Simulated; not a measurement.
H$_{3}$MgN (`[NH2][MgH]`). Charge 0, multiplicity 1.

```csv
atom,x (Å),y (Å),z (Å)
N1,0.755,0.399,0.013
Mg2,-0.914,-0.483,-0.015
H3,1.660,-0.029,0.145
H4,0.914,1.390,-0.101
H5,-2.415,-1.277,-0.041
```

Task: List the harmonic frequencies (cm⁻¹, unscaled) at PBE0-D4/def2-TZVP. (Best estimate.)

Result: Computed: 300, 307, 354, 529, 692, 1559, 1637, 3579, 3659.

Task: Is this a minimum?

Result: Yes, all 9 modes are real.

Task: Give the ideal-gas thermochemistry at 298.15 K and 1 bar (rigid rotor, harmonic oscillator; point group C2v, symmetry number 2).

Result: Zero-point energy 75.5 kJ/mol; H(298) − E = 89.4 kJ/mol; entropy 251.1 J/(mol·K), of which translation 155.3, rotation 75.5, vibration 20.4; G(298) − E = 14.5 kJ/mol.

Task: Rotational constants (cm⁻¹)?

Result: 12.72, 0.3838, 0.3726.

Wall times of runs on this molecule (5 atoms): PBE0-D4/def2-TZVP relaxation, 5 s; PBE0-D4/def2-TZVP vibrational analysis, 17 s. They ran on 2 threads (processor not recorded). The program was a development build.
